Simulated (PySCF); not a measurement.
**Peak assignment**

Geometry (Å), atoms numbered from 1 in this order:
```xyz
10

C     2.8819    0.2884   -0.0649
C     1.6920    0.3547    0.0710
C     0.2681    0.5300    0.2361
O    -0.2783    1.5994    0.3056
O    -0.3570   -0.6513    0.2993
C    -1.7660   -0.5880    0.4566
H     3.9227    0.2081   -0.1840
H    -2.2161   -0.0466   -0.3785
H    -2.1164   -1.6163    0.4794
H    -2.0220   -0.0736    1.3856
```

[PySCF 2.14: structure optimised with GFN2-xTB; J: B3LYP/pcJ-1 (without the spin–dipole term); shielding tensors at PBE0/pcSseg-1 (GIAO); one computed conformer; no solvent; one averaged value for each set of equivalent atoms; non-relativistic Hamiltonian]

Scale: 13C, 1H against TMS (reference shieldings calculated alike).

**Question.** Assign these signals to the numbered atoms. 13C{1H} NMR (computed): δ 159.9, 82.0, 79.6, 54.0.

**Answer.** 
159.9 → C3, ester carbonyl carbon: it is a carbonyl in resonance with an O or N lone pair, the region of acids, esters and amides
82.0 → C1, terminal alkyne carbon: sp carbons lie upfield of alkene carbons because the cylindrical π system leaves one tensor component strongly shielded
79.6 → C2, alkyne carbon: the triple bond shields along its axis, which puts it between sp3 and sp2 carbons
54.0 → C6, methyl carbon bonded to O: pulled downfield by the heteroatom

**Question.** Assign these signals to the numbered atoms. 1H NMR (400 MHz, computed): δ 3.92 (s, 3H), 2.20 (s, 1H).

**Answer.** 
| δ (ppm) | atoms | environment | reason |
| --- | --- | --- | --- |
| 3.92 | H8/H9/H10 | hydrogen on a methyl carbon bonded to O | its carbon carries O, hence the downfield position |
| 2.20 | H7 | hydrogen on a terminal alkyne carbon | it lies on the axis of the triple bond, in its shielding cone |

Shifts are as computed. Against solution values, carbons near 30 ppm lie about +3 ppm off and those near 130 ppm about +5 ppm. Of 1211 compounds with measured shifts, 218 miss one by over three times the rms of a fit or turn the order of signals round; such compounds aren't used in these exercises.

Wall-clock times with 10 atoms in the input: PBE0/pcSseg-1 NMR shielding, 7.7 s; B3LYP/pcJ-1 indirect spin-spin coupling, 18 s. They ran on one thread (processor not recorded). The times give a sense of scale, and aren't a controlled comparison.
